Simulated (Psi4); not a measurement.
**CAM-B3LYP/aug-cc-pVDZ run of AlH3Cl− (SMILES [H][Al-]([H])([H])[Cl])**

Aim: the energy change on altering one bond length of AlH3Cl− at CAM-B3LYP/aug-cc-pVDZ, from 2 runs. 

The calculation is run with Psi4 1.11.

6 further runs of the same task are left out: 4 that didn't finish, 2 set aside as unsound or not needed.

## 1. The structure to begin with

AlH3Cl−: 5 atoms, total charge -1, spin state singlet. As SMILES, `[H][Al-]([H])([H])[Cl]`. The shape comes from GFN2-xTB, which is rough for such elements, and wasn't checked as a minimum.

Bond lengths: Al1–Cl2 2.096 Å, Al1–H3 1.609 Å, Al1–H4 1.608 Å, Al1–H5 1.609 Å. Angles: Cl2–Al1–H3 107.0°, Cl2–Al1–H4 107.2°, Cl2–Al1–H5 107.4°, H3–Al1–H4 111.6°, H3–Al1–H5 111.7°, H4–Al1–H5 111.8°.

## 2. A single-point energy at CAM-B3LYP/aug-cc-pVDZ

The input, run.py:

```python
import psi4

psi4.set_memory(1600000000)
psi4.set_num_threads(1)
psi4.core.set_output_file('output.dat', False)

mol = psi4.geometry("""
-1 1
Al    -0.002450     0.000420    -0.134210
Cl     0.013850    -0.018360     1.961810
H      1.532100     0.011680    -0.616990
H     -0.775390     1.334390    -0.590440
H     -0.768110    -1.328130    -0.620160
units angstrom
symmetry c1
no_reorient
no_com
""")

psi4.set_options({
    'basis': 'aug-cc-pVDZ',
    'reference': 'rks',
    'puream': True,
    'e_convergence': 1e-09,
    'd_convergence': 1e-08,
    'scf_type': 'pk',
    'dft_radial_points': 99,
    'dft_spherical_points': 590,
})

e = psi4.energy('CAM-B3LYP')
print('E =', round(e, 9))
```

Launch:

```sh
$ python run.py
```

output.dat:

```text
[...]
  Running in c1 symmetry.
[...]
  Nuclear repulsion =   78.229455153542773
[...]
  Multiplicity = 1
[...]
  Nalpha       = 17
  Nbeta        = 17
[...]
    Number of basis functions: 81
[...]
   @RKS iter   1:  -704.48622528313911   -4.99985e-01   3.64859e-03 ADIIS/DIIS
[...]
   @RKS iter   9:  -704.55723521593143   -1.59162e-11   4.44232e-09 DIIS
[...]
    Orbital Energies [Eh]
    ---------------------
    Doubly Occupied:
       1A   -101.394811     2A    -55.912967     3A     -9.316903
       4A     -7.075915     5A     -7.072661     6A     -7.072657
       7A     -3.997661     8A     -2.552902     9A     -2.549109
      10A     -2.549103    11A     -0.692875    12A     -0.310936
      13A     -0.210679    14A     -0.210660    15A     -0.210441
      16A     -0.141651    17A     -0.141314
[...]
  @RKS Final Energy:  -704.55723521593143
   => Energetics <=
    Nuclear Repulsion Energy =             78.2294551535427729
    One-Electron Energy =               -1137.4271578844047781
    Two-Electron Energy =                 391.2920215389884220
    DFT Exchange-Correlation Energy =     -36.6515540240579867
    Empirical Dispersion Energy =           0.0000000000000000
    VV10 Nonlocal Energy =                  0.0000000000000000
    Total Energy =                       -704.5572352159315415
[...]
 Multipole Moments:
 ------------------------------------------------------------------------------------
     Multipole            Electronic (a.u.)      Nuclear  (a.u.)        Total (a.u.)
 ------------------------------------------------------------------------------------
 L = 1.  Multiply by 2.5417464519 to convert [e a0] to [Debye]
 Dipole X            :         -0.3711599            0.3632054           -0.0079546
 Dipole Y            :          0.5503058           -0.5456017            0.0047040
 Dipole Z            :        -56.9259624           56.2731149           -0.6528474
 Magnitude           :                                                    0.6529128
[...]
```

Standard output:

```text
E = -704.557235216
```

It took 19 s on 1 thread of Intel Xeon 6975P-C (Granite Rapids), shared host; peak memory 1.1 GiB.

## 3. The distorted shape: energy and forces at CAM-B3LYP/aug-cc-pVDZ

The input, job.py:

```python
import psi4

psi4.set_memory(1600000000)
psi4.set_num_threads(1)
psi4.core.set_output_file('output.dat', False)

m = psi4.geometry("""
-1 1
Al     0.227242     0.398974     0.011571
Cl     0.243542     0.380194     2.107591
H      1.761792     0.410234    -0.471209
H     -0.545698     1.732944    -0.444659
H     -0.768110    -1.328130    -0.620160
symmetry c1
""")

psi4.set_options({
    'puream': True,
    'e_convergence': 1e-09,
    'd_convergence': 1e-08,
    'scf_type': 'pk',
    'dft_radial_points': 99,
    'dft_spherical_points': 590,
})

e, wfn = psi4.gradient('cam-b3lyp/aug-cc-pVDZ', return_wfn=True)
print('gradient / Eh bohr^-1')
print(e.np.round(6))
print(f'energy = {wfn.energy():.10f} Eh')
```

Launch:

```sh
$ python job.py
```

output.dat:

```text
[...]
  Running in c1 symmetry.
[...]
  Nuclear repulsion =   76.856035291142362
[...]
  Multiplicity = 1
[...]
  Nalpha       = 17
  Nbeta        = 17
[...]
    Number of basis functions: 81
[...]
   @RKS iter   1:  -704.47167264232041   -5.53874e-01   3.45713e-03 ADIIS/DIIS
[...]
   @RKS iter  10:  -704.53469895851651   -3.63798e-12   5.90899e-09 DIIS
[...]
    Orbital Energies [Eh]
    ---------------------
    Doubly Occupied:
       1A   -101.407295     2A    -55.950271     3A     -9.329213
       4A     -7.088370     5A     -7.084974     6A     -7.084844
       7A     -4.029881     8A     -2.584997     9A     -2.582263
      10A     -2.581002    11A     -0.704740    12A     -0.315846
      13A     -0.222828    14A     -0.222322    15A     -0.211085
      16A     -0.154870    17A     -0.123987
[...]
  @RKS Final Energy:  -704.53469895851651
   => Energetics <=
    Nuclear Repulsion Energy =             76.8560352911423621
    One-Electron Energy =               -1134.1393085548311319
    Two-Electron Energy =                 389.3459359669142259
    DFT Exchange-Correlation Energy =     -36.5973616617421982
    Empirical Dispersion Energy =           0.0000000000000000
    VV10 Nonlocal Energy =                  0.0000000000000000
    Total Energy =                       -704.5346989585166284
[...]
 Multipole Moments:
 ------------------------------------------------------------------------------------
     Multipole            Electronic (a.u.)      Nuclear  (a.u.)        Total (a.u.)
 ------------------------------------------------------------------------------------
 L = 1.  Multiply by 2.5417464519 to convert [e a0] to [Debye]
 Dipole X            :          0.5812659           -0.2390379            0.3422281
 Dipole Y            :          0.8974753           -0.3252607            0.5722146
 Dipole Z            :          5.9069532           -4.4613975            1.4455558
 Magnitude           :                                                    1.5919111
[...]
  -Total Gradient:
     Atom            X                  Y                   Z
    ------   -----------------  -----------------  -----------------
       1        0.015972091097     0.027482659811     0.046051084674
       2        0.000626167625     0.001908685093    -0.041769470205
       3       -0.001313838293     0.002832006367     0.003132935091
       4        0.003301946184     0.000126293472     0.003071066029
       5       -0.018588813807    -0.032353939379    -0.010483129122
[...]
```

Standard output:

```text
gradient / Eh bohr^-1
[[ 0.015972  0.027483  0.046051]
 [ 0.000626  0.001909 -0.041769]
 [-0.001314  0.002832  0.003133]
 [ 0.003302  0.000126  0.003071]
 [-0.018589 -0.032354 -0.010483]]
energy = -704.5346989585 Eh
```

Wall time 39 s (1 thread of Intel Xeon 6975P-C (Granite Rapids), shared host); peak memory 1.1 GiB.

## 4. Outcome

At CAM-B3LYP/aug-cc-pVDZ:

| quantity | value |
| --- | --- |
| first shape: total energy | -704.55724 Eh |
| first shape: HOMO energy | -3.85 eV |
| first shape: LUMO energy | 3.24 eV |
| first shape: HOMO–LUMO gap (to an unbound level, set by the basis) | 7.08 eV |
| distorted shape: total energy | -704.53470 Eh |
| distorted shape: HOMO energy | -3.37 eV |
| distorted shape: LUMO energy | 3.22 eV |
| distorted shape: HOMO–LUMO gap (to an unbound level, set by the basis) | 6.60 eV |
| distorted shape: largest force on an atom | 2.877 eV/Å |
| energy change with the Al1–H5 bond stretched from 1.609 to 2.091 Å | 0.613 eV |

**Reading.** With the Al1–H5 bond stretched from 1.609 to 2.091 Å the energy rises by 0.61 eV (59.2 kJ/mol). The first shape isn't relaxed at this level, so the change isn't measured from a minimum.
